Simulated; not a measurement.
```xyz
26

C     1.6505   -0.7113    1.5237
C     1.1956    0.5188    0.7516
C     2.0843    0.7433   -0.4676
C    -0.3277    0.5228    0.4936
C    -0.7488    1.7538   -0.2992
C    -0.9356   -0.7860   -0.0483
C    -2.4593   -0.7364    0.0023
C    -0.4806   -1.1945   -1.4442
H     1.6141   -1.6121    0.9045
H     1.0266   -0.8864    2.4048
H     2.6826   -0.5934    1.8636
H     1.3608    1.3852    1.4068
H     2.0596   -0.0966   -1.1633
H     3.1227    0.8677   -0.1486
H     1.8039    1.6421   -1.0198
H    -0.7700    0.6309    1.4943
H    -0.4540    1.6917   -1.3491
H    -0.2855    2.6529    0.1165
H    -1.8297    1.9007   -0.2683
H    -0.6257   -1.5800    0.6406
H    -2.8830   -1.7239   -0.1971
H    -2.8177   -0.4097    0.9825
H    -2.8655   -0.0523   -0.7476
H    -0.6514   -0.4001   -2.1756
H     0.5769   -1.4573   -1.4761
H    -1.0429   -2.0699   -1.7802
```

Charge 0, multiplicity 1.

List the PBE0/def2-TZVPP orbital energies in eV. (An estimate is asked.)

The calculation gave: Occupied: -278.11, -278.07, -278.04, -277.66, -277.63, -277.62, -277.62, -277.59, -23.24, -21.76, -20.30, -19.16, -18.97, -17.75, -16.28, -14.57, -13.23, -13.10, -12.55, -11.86, -11.64, -11.12, -10.92, -10.74, -10.62, -10.25, -10.07, -9.71, -9.39, -9.30, -8.59, -8.49, -8.22. Lowest empty: 0.98, 1.72, 1.84, 1.95, 2.61, 2.72, 2.75, 2.95.
